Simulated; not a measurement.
The input, for the program:

```yaml
crystal:
  periodic: [false, false, false]
  atoms:
    - {symbol: Hf, position_ang: [0.000000, 0.000000, 0.000000]}
    - {symbol: Cl, position_ang: [0.000000, 0.000000, 3.105600]}
basis:
  gaussian: {orbitals: def2-SVP}
magnetization: {spin_polarized: false, initial_magnetization: 5}
correlation: {active_space: {ras: {orbitals: [3, 5, 33], electrons: 12, max_holes: 2, max_particles: 2}, fixed_orbitals: true}}
accuracy: high
scf: {lower_state_search: full}
```

```sh
$ dft run in.yaml --threads 1 --pin off --events-out ev --progress --plain --max-ram 2393MiB
```

Question: One thing in this input was set wrong on purpose, beside settings that are merely unusual. What is the gravest fault, and what does the program do?

Answer: Electron count of the space is wrong. How the run ends: stopped by an error.
```
909 factors; integrals over basis functions are off by at most 3.5e-9 eV
mean field evaluation 1: about -13784.8250 eV, gradient 1.0e1 eV
mean field evaluation 2: about -13784.8308 eV, gradient 1.0e1 eV
mean field evaluation 4: about -13785.8408 eV, gradient 1.2e0 eV
mean field evaluation 8: about -13786.0150 eV, gradient 6.5e-1 eV
mean field evaluation 16: about -13786.1296 eV, gradient 2.4e-1 eV
mean field evaluation 32: about -13786.1420 eV, gradient 3.8e-1 eV
mean field evaluation 64: about -13786.2622 eV, gradient 2.9e-8 eV
mean field evaluation 96: about -13784.8250 eV, gradient 1.0e1 eV
mean field evaluation 128: about -13786.2616 eV, gradient 2.5e-8 eV
mean field evaluation 160: about -13786.2622 eV, gradient 3.0e-7 eV
...
mean field evaluation 672: about -13785.9717 eV, gradient 8.6e-1 eV
mean field evaluation 704: about -13785.4648 eV, gradient 4.6e-1 eV
mean field evaluation 736: about -13786.2415 eV, gradient 3.5e-1 eV
mean field evaluation 768: about -13786.2621 eV, gradient 5.5e-2 eV
mean field evaluation 800: about -13785.9256 eV, gradient 4.3e-4 eV
mean field evaluation 832: about -13786.1635 eV, gradient 5.6e-2 eV
mean field evaluation 864: about -13785.9926 eV, gradient 9.5e-1 eV
mean field evaluation 896: about -13785.4735 eV, gradient 9.7e-1 eV
mean field evaluation 928: about -13785.9792 eV, gradient 9.3e-2 eV
mean field evaluation 960: about -13786.1311 eV, gradient 5.5e-2 eV
mean field -13786.26215938 eV, -506.6357896931 hartree, gradient 2.7e-8 eV, S^2 8.750000; 39 other end points of the search recorded, 0 dependent functions left out
reference -13786.26215938 eV, -506.6357896931 hartree; 17, 12 occupied and 33, 38 virtual orbitals, 909 factors
Error: 12 electrons in 41 orbitals form no window around the highest filled level of the reference
```

Timing: a run of the calculation behind this (2 atoms in its input) lasted 25 s of wall time on one thread of Arm Neoverse V1. The host was shared, so the time is rough. The program was a development build.
